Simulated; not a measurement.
Input file for the program: R-wB97X-V/def2-TZVPPD on CH4 (SMILES C) with ghost functions. Files ending in .json are basis or fitting sets from the Basis Set Exchange.

Input:
```yaml
crystal:
  periodic: [false, false, false]
  atoms:
    - {symbol: C, position_ang: [-0.05253314, 0.07524439, -0.09987776]}
    - {symbol: H, position_ang: [-1.11684466, 0.02075430, 0.12847562]}
    - {symbol: H, position_ang: [0.49353200, 0.40839097, 0.78163316]}
    - {symbol: H, position_ang: [0.30373735, -0.90909669, -0.40184656]}
    - {symbol: H, position_ang: [0.10475973, 0.78045081, -0.91489445]}
basis:
  gaussian:
    orbitals: def2-TZVPPD.json
    ghost_atoms:
      - {symbol: C, position_ang: [-0.26627776, -1.26908617, 3.49194158]}
      - {symbol: S, position_ang: [0.24516648, 0.43806691, 3.87268598]}
      - {symbol: H, position_ang: [-0.28845085, -1.44270242, 2.41840088]}
      - {symbol: H, position_ang: [0.48588497, -1.91711377, 3.93870014]}
      - {symbol: H, position_ang: [-1.23384616, -1.49861499, 3.93323416]}
      - {symbol: H, position_ang: [-0.77345329, 1.05738311, 3.25470124]}
hamiltonian:
  xc: {name: wB97X-V}
scf: {lower_state_search: off}
```

The head of its log:

```
WARN dft: RAYON_NUM_THREADS=1 ignored (pool sized by the plan → 1); use --threads N
Functional definition: wB97X-V
these checks for a lower state are left out or cut short: stability, starts, cluster_reference, orbital_swaps, neighbouring_geometries, increment
integrals: 0.22 GiB planned
1089 factors; their error is unknown
integrals: 0.25 GiB planned
356 factors; integrals over basis functions are off by at most 3.5e-5 eV
mean field: 1.60 GiB planned
mean field evaluation 1: about -1100.5154 eV, gradient 3.1e1 eV
mean field evaluation 2: about -1101.6145 eV, gradient 2.0e1 eV
```

Q: Predict the final total energy.

A: -40.5166 hartree.
